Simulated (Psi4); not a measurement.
**PH2 (SMILES [PH2]) at UB3LYP/cc-pVQZ (sweep point 6)**

What is the vertical ionisation energy of PH2 at UB3LYP/cc-pVQZ (sweep point 6)? 

The results are computed with Psi4 1.11.

**1. The molecule**

PH2 has 3 atoms, charge 0, and is taken as a doublet. SMILES: `[PH2]`. The shape is that of a GFN2-xTB optimisation.

Bond lengths: P1–H2 1.392 Å, P1–H3 1.392 Å. Angles: H2–P1–H3 91.4°.

**2. A single-point energy at UB3LYP/cc-pVQZ (sweep point 6)**

input.in reads:

```
memory 1.6 GB

molecule geom {
  0 2
  P      0.514470    -0.302750     0.252680
  H      0.111510     1.027360     0.172420
  H     -0.625980    -0.724620    -0.425100
  symmetry c1
}

set basis cc-pVQZ
set reference uks
set puream true
set scf_type pk
set dft_radial_points 99
set dft_spherical_points 590
set maxiter 150

energy("b3lyp")
```

Run with:

```bash
$ psi4 -n 1 input.in input.out
```

input.out:

```text
[...]
  Running in c1 symmetry.
[...]
  Nuclear repulsion =   11.669271134122123
[...]
  Multiplicity = 2
[...]
  Nalpha       = 9
  Nbeta        = 8
[...]
    Number of basis functions: 119
[...]
   @UKS iter   1:  -342.50563231656338   -2.67725e-01   2.41806e-03 ADIIS/DIIS
[...]
   @UKS iter   7:  -342.54489553061086   -2.58801e-08   1.78473e-07 DIIS
[...]
   @S^2 Observed:                7.550396432E-01
[...]
    Orbital Energies [Eh]
    ---------------------
    Alpha Occupied:
       1A    -77.109738     2A     -6.568729     3A     -4.736686
       4A     -4.729628     5A     -4.726601     6A     -0.645254
       7A     -0.395473     8A     -0.314946     9A     -0.252531
    Alpha Virtual:
      10A      0.017956    11A      0.023942    12A      0.126922
      13A      0.130861    14A      0.166046    15A      0.171693
      16A      0.187102    17A      0.187499    18A      0.193129
      19A      0.256445    20A      0.303421    21A      0.412204
      22A      0.461121    23A      0.602958    24A      0.638188
      25A      0.645932    26A      0.661855    27A      0.701613
[...]
  @UKS Final Energy:  -342.54489553061086
   => Energetics <=
    Nuclear Repulsion Energy =             11.6692711341221234
    One-Electron Energy =                -496.0557563191204054
    Two-Electron Energy =                 161.1390744833921644
    DFT Exchange-Correlation Energy =     -19.2974848290047447
    Empirical Dispersion Energy =           0.0000000000000000
    VV10 Nonlocal Energy =                  0.0000000000000000
    Total Energy =                       -342.5448955306108587
[...]
 Multipole Moments:
 ------------------------------------------------------------------------------------
     Multipole            Electronic (a.u.)      Nuclear  (a.u.)        Total (a.u.)
 ------------------------------------------------------------------------------------
 L = 1.  Multiply by 2.5417464519 to convert [e a0] to [Debye]
 Dipole X            :          1.3549053           -1.5599025           -0.2049972
 Dipole Y            :         -0.7197129            0.8286003            0.1088874
 Dipole Z            :          0.0000000            0.0000000            0.0000000
 Magnitude           :                                                    0.2321213
[...]
```

Run time: 21 s. Hardware: 1 thread of Intel Xeon Platinum 8259CL at 2.50GHz (Skylake/Cascade Lake), shared host; peak memory 0.92 GiB.

**3. The singlet cation**

input.inp reads:

```
memory 1.6 GB

molecule m {
  1 1
  P      0.514470    -0.302750     0.252680
  H      0.111510     1.027360     0.172420
  H     -0.625980    -0.724620    -0.425100
  symmetry c1
}

set {
  basis cc-pVQZ
  puream true
  scf_type pk
  dft_radial_points 99
  dft_spherical_points 590
}

energy("b3lyp")
```

Run with:

```bash
$ psi4 -i input.inp -o input.out -n 1
```

input.out:

```text
[...]
  Running in c1 symmetry.
[...]
  Nuclear repulsion =   11.669271134122123
[...]
  Multiplicity = 1
[...]
  Nalpha       = 8
  Nbeta        = 8
[...]
    Number of basis functions: 119
[...]
   @RKS iter   1:  -342.17352222191067    6.43849e-02   1.30034e-03 ADIIS/DIIS
[...]
   @RKS iter   6:  -342.17988959367858   -3.86376e-08   1.69400e-07 DIIS
[...]
    Orbital Energies [Eh]
    ---------------------
    Doubly Occupied:
       1A    -77.493154     2A     -6.944188     3A     -5.115602
       4A     -5.102171     5A     -5.098988     6A     -0.955483
       7A     -0.697958     8A     -0.617741
[...]
  @RKS Final Energy:  -342.17988959367858
   => Energetics <=
    Nuclear Repulsion Energy =             11.6692711341221234
    One-Electron Energy =                -490.0720489206913726
    Two-Electron Energy =                 155.2840647265998086
    DFT Exchange-Correlation Energy =     -19.0611765337091548
    Empirical Dispersion Energy =           0.0000000000000000
    VV10 Nonlocal Energy =                  0.0000000000000000
    Total Energy =                       -342.1798895936785812
[...]
 Multipole Moments:
 ------------------------------------------------------------------------------------
     Multipole            Electronic (a.u.)      Nuclear  (a.u.)        Total (a.u.)
 ------------------------------------------------------------------------------------
 L = 1.  Multiply by 2.5417464519 to convert [e a0] to [Debye]
 Dipole X            :          1.1846726           -1.5599025           -0.3752299
 Dipole Y            :         -0.6292842            0.8286003            0.1993161
 Dipole Z            :         -0.0000000            0.0000000           -0.0000000
 Magnitude           :                                                    0.4248816
[...]
```

Wall time 15 s (1 thread of Intel Xeon Platinum 8259CL at 2.50GHz (Skylake/Cascade Lake), shared host); peak memory 0.92 GiB.

**4. What came out**

At UB3LYP/cc-pVQZ (sweep point 6):

```
                                          quantity          value
                         doublet PH2: total energy  -342.54490 Eh
                        doublet PH2: dipole moment         0.59 D
   doublet PH2: HOMO energy (highest over α and β)       -6.87 eV
    doublet PH2: LUMO energy (lowest over α and β)       -3.51 eV
                                 doublet PH2: ⟨S²⟩          0.755
                      singlet cation: total energy  -342.17989 Eh
                       singlet cation: HOMO energy      -16.81 eV
                       singlet cation: LUMO energy      -12.96 eV
                     singlet cation: HOMO–LUMO gap        3.85 eV
vertical ionisation energy (to the singlet cation)       9.932 eV
```

Removing an electron at fixed nuclei costs 9.93 eV (958 kJ/mol). Only the singlet of the ionised species was computed; a triplet could lie lower.
